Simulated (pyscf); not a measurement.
Elementary routes open to `[F][C]([F])([F])[O][SiH3]` + `[H]` [doublet] in the gas phase (doublet surface):
A. `[OH][SiH3]` + `[F][C]([F])[F]` [doublet] (C–O broken; H–O formed)
B. `[F][C]([F])[O][SiH3]` [doublet] + `[FH]` (C–F broken; F–H formed)

PySCF, gas phase, ωB97X-D3(BJ)/def2-SVP geometries.

Problem. Rank the routes by free-energy barrier at 900 K, lowest first, for ωB97M-D3(BJ)/def2-TZVP energies (ideal gas, 1 atm, RRHO with modes under 100 cm⁻¹ raised to 100, one conformer, R ln 2 for chiral ones without a mode under 150 cm⁻¹).

Solution. B (57.8 kcal/mol), A (61.3 kcal/mol)

Route B is the fastest of these, ahead of the next by 3.5 kcal/mol. The most stable products are those of B (ΔG = -15.6 kcal/mol), so kinetics and thermodynamics agree. At 298 K B is still the fastest. Only these routes are compared; each barrier is that of the saddle found, and lower ones may exist.
